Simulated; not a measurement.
## Structure relaxation of SrGa2Au2

The calculation used an electronic-structure code, DFT PBE, scalar-relativistic, plane waves, PAW. Cutoff 420 eV, Γ-centred k mesh, Gaussian smearing, no spin polarisation in the final step.

The start puts SrGa2Au2 on the sites of a reported Gd2MgGe2 cell (P4/mbm, No. 127), with Sr in place of Mg, Ga in place of Gd, Au in place of Ge, at a guessed volume.

```xyz
10
Lattice="7.1736 0.0000 0.0000 0.0000 7.1736 0.0000 0.0000 0.0000 4.2136" Properties=species:S:1:pos:R:3 pbc="T T T"
Sr    0.0000    0.0000    2.1068
Sr    3.5868    3.5868    2.1068
Ga    1.2730    2.3138    0.0000
Ga    4.8598    1.2730    0.0000
Ga    5.9006    4.8598    0.0000
Ga    2.3138    5.9006    0.0000
Au    0.8784    4.4652    2.1068
Au    2.7084    0.8784    2.1068
Au    6.2952    2.7084    2.1068
Au    4.4652    6.2952    2.1068
```

Cell and atoms relax at zero pressure; the relaxation can't lower the symmetry of the start. After a coarse first stage the cell is made exact in the group found at 0.06 Å.

The zero of energy is the elements' standard structures at the same level; no fitted shifts are applied.

(1) What does it relax into?

(2) What are its volume, energy, density and gap?

## Answers

(1) It keeps P4/mbm (No. 127), but not the shape of the type it started on. Conventional cell: a = 7.987 Å, c = 3.487 Å. Sr is coordinated by 4 Au at 3.13 Å, 2 Sr at 3.49 Å and 8 Ga at 3.49 Å; around Ga lie 6 Au at 2.88–2.98 Å, 3 Ga at 3.49 Å and 4 Sr at 3.49 Å; Au has 6 Ga at 2.88–2.98 Å, 1 Au at 2.97 Å, 2 Sr at 3.13 Å and 2 Au at 3.49 Å.

```
Sr Ga Au
1.0
     7.98692    0.00000    0.00000
     0.00000    7.98692    0.00000
     0.00000    0.00000    3.48739
Sr Ga Au
2 4 4
Direct
  0.00000 0.00000 0.50000
  0.50000 0.50000 0.50000
  0.15468 0.34532 0.00000
  0.65468 0.15468 0.00000
  0.84532 0.65468 0.00000
  0.34532 0.84532 0.00000
  0.13146 0.63146 0.50000
  0.36854 0.13146 0.50000
  0.86854 0.36854 0.50000
  0.63146 0.86854 0.50000
```

(2) The volume per atom is 22.25 Å³, the density is 9.27 g/cm³ and the energy over the elements is -0.28 eV/atom. The gap on the 6×6×12 mesh is 0 eV (a metal).

The final run used a 6×6×12 mesh on its 10-atom cell and 0.10 eV smearing. The k mesh leaves about 4 meV/atom of noise in metals. Spin–orbit coupling is left out. A structure relaxed within its symmetry needn't be a true minimum.

Cost: 4 runs of about 17 core-minutes in all, on Arm Neoverse V1 (shared hosts).